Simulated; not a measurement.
System: hcp Ti. Method: PBEsol (PAW).

Run with plane-wave cutoff 520 eV, 18×18×8 k mesh (along the axes of the cell as run), Fermi–Dirac smearing 0.1 eV, perturbation theory, no spin polarisation, scalar-relativistic PAW data made under PBE.

Computed at the level's own relaxed cell.

Space group P6₃/mmc (No. 194); a = 2.9011 Å, b = 2.9011 Å, c = 4.5898 Å, α = 90.00°, β = 90.00°, γ = 120.00°

| atom | site | symmetry | x | y | z |
|---|---|---|---|---|---|
| Ti | 2c | -6m2 | 0.3333 | 0.6667 | 0.2500 |

Harmonic phonon frequencies (cm⁻¹; i marks an imaginary mode):

```json
[
 {"q point": "Γ", "frequencies": "0 0 0 119 119 202"},
 {"q point": "M", "frequencies": "97 113 218 229 235 251"},
 {"q point": "K", "frequencies": "___"},
 {"q point": "A", "frequencies": "87 87 87 87 193 193"},
 {"q point": "L", "frequencies": "175 175 176 176 268 268"},
 {"q point": "H", "frequencies": "___"}
]
```

Problem. Some entries are withheld; supply them.

Solution. 
- K, frequencies: 175 175 194 194 222 285
- H, frequencies: 64 64 251 251 263 263

No imaginary mode appears at these points.
